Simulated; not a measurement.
SnS (Pnma, No. 62) was calculated with r²SCAN (PAW).

Input file:

Input:
```yaml
crystal:
  lattice:
    - [4.0093391744, 0.0, 0.0]
    - [0.0, 4.6154424038, 0.0]
    - [0.0, 0.0, 11.4829576776]
  atoms:
    - { symbol: Sn, position: [0.25, 0.3641700943, 0.6207724802] }
    - { symbol: Sn, position: [0.25, 0.1358299057, 0.1207724802] }
    - { symbol: Sn, position: [0.75, 0.6358299057, 0.3792275198] }
    - { symbol: Sn, position: [0.75, 0.8641700943, 0.8792275198] }
    - { symbol: S, position: [0.25, 0.0120950795, 0.3481523203] }
    - { symbol: S, position: [0.25, 0.4879049205, 0.8481523203] }
    - { symbol: S, position: [0.75, 0.9879049205, 0.6518476797] }
    - { symbol: S, position: [0.75, 0.5120950795, 0.1518476797] }
basis:
  ecutwfc: 560
  ecutrho_ratio: 4
  xc_grid: 3
kpoints:
  mp_grid: { grid: [8, 8, 4] }
hamiltonian:
  xc: r2scan
  dispersion: none
  pseudopotentials: { paw: { folder: ./paw }, kind: paw }
scf:
  occupations: { method: fermi_dirac, width: 0.01 }
output:
  forces: true
  stress: true
  eigenvalues: true
relax:
  f_tol: 0.004
  escape_saddle: false
  max_steps: 80
  cell: { stress_tol: 0.02, fix: [volume] }
```

Output (set-up and result lines):

```
Relaxation: its limit of steps is 80 (relax.max_steps)
Crystal: 8 atoms, lattice volume = 212.491 Å³
Basis set: ecut = 560 eV, 6383 PW (Γ), exchange–correlation on 96×108×270 points (27 copies of the dense FFT grid, shifted against one another)
Bands: 48, of which v1, the nominal top of the filled ones, is band 40 counted from 1 (39 counted from 0)
Symmetry: 8 space group operations
Space group: Pnma (ITA 62), of the structure as read, at distance tolerance 6.0e-5 Å
k-points: 75 of 256
Initial density: superposition of atomic densities (chi_scale 0.1, normalization cell, long waves kept (reshape's long-wave potential 0.02 eV rms))
Functional: x = r2scan, c = r2scan; τ floored in thin density (d = 2e-4 eV/Å³)
SCF iter   1: F=—  HF=-27781.831506 eV  |F-HF|=—  |Δ(HF+E_count)|=         —  Δρ=2.50e-2  dr2=1.46e0  dr2_τ=3.07e-2
SCF iter   2: F=—  HF=-27781.827354 eV  |F-HF|=—  |Δ(HF+E_count)|=   4.15e-3  Δρ=1.38e-2  dr2=3.71e-1  dr2_τ=5.75e-3
  ...
SCF 1 converged in 8 iterations: F = -27781.924114 eV  dr2 = 2.35e-8
Crystal: 8 atoms, lattice volume = 212.491 Å³
Basis set: ecut = 560 eV, 6403 PW (Γ), exchange–correlation on 96×108×270 points (27 copies of the dense FFT grid, shifted against one another)
  ...
Crystal: 8 atoms, lattice volume = 212.491 Å³
Basis set: ecut = 560 eV, 6379 PW (Γ), exchange–correlation on 96×108×270 points (27 copies of the dense FFT grid, shifted against one another)
SCF 5 converged in 7 iterations: F = -27781.957517 eV  dr2 = 8.33e-9
Crystal: 8 atoms, lattice volume = 212.491 Å³
SCF 6 converged in 8 iterations: F = -27781.957616 eV  dr2 = 9.12e-10
Crystal: 8 atoms, lattice volume = 212.491 Å³
SCF iter   4: F=—  HF=-27781.957624 eV  |F-HF|=—  |Δ(HF+E_count)|=   7.40e-8  Δρ=2.74e-7  dr2=1.66e-10  dr2_τ=2.51e-11
SCF iter   5: F=-27781.957624 eV  HF=-27781.957624 eV  |F-HF|=0.00e0  |Δ(HF+E_count)|=  2.55e-10  Δρ=4.30e-8  dr2=3.53e-12  dr2_τ=2.01e-13
SCF 7 converged in 5 iterations: F = -27781.957624 eV  dr2 = 3.53e-12
SCF converged after 5 iterations
Free energy (F): -27781.957624 eV
Internal energy: -27781.957624 eV  (E = F + TS)
E sigma→0 (E₀):  -27781.957624 eV
Fermi energy:    7.477633 eV
--- Forces (eV/Å), atoms counted from 1 ---
  atom   1  Sn     0.00000000     0.00218866     0.00111304
  atom   2  Sn    -0.00000000    -0.00218866     0.00111304
  atom   3  Sn    -0.00000000    -0.00218866    -0.00111304
  atom   4  Sn     0.00000000     0.00218866    -0.00111304
  atom   5  S      0.00000000     0.00143123    -0.00182471
  atom   6  S     -0.00000000    -0.00143123    -0.00182471
  atom   7  S     -0.00000000    -0.00143123     0.00182471
  atom   8  S      0.00000000     0.00143123     0.00182471
--- Stress (GPa, compression-positive) ---
       -0.737753      -0.000000       0.000000
       -0.000000      -0.718489       0.000000
        0.000000       0.000000      -0.740083
  P = ⅓ Tr σ = -0.7321 GPa (-7.321 kbar)
```

The cell is one volume of an energy–volume scan, off the minimum.

The PAW data were made under PBE.

Note: the relaxation could not lower the start's symmetry, so the cell can be a saddle point above a distorted one. Note: the volume lies 9 % above that of the published cell.
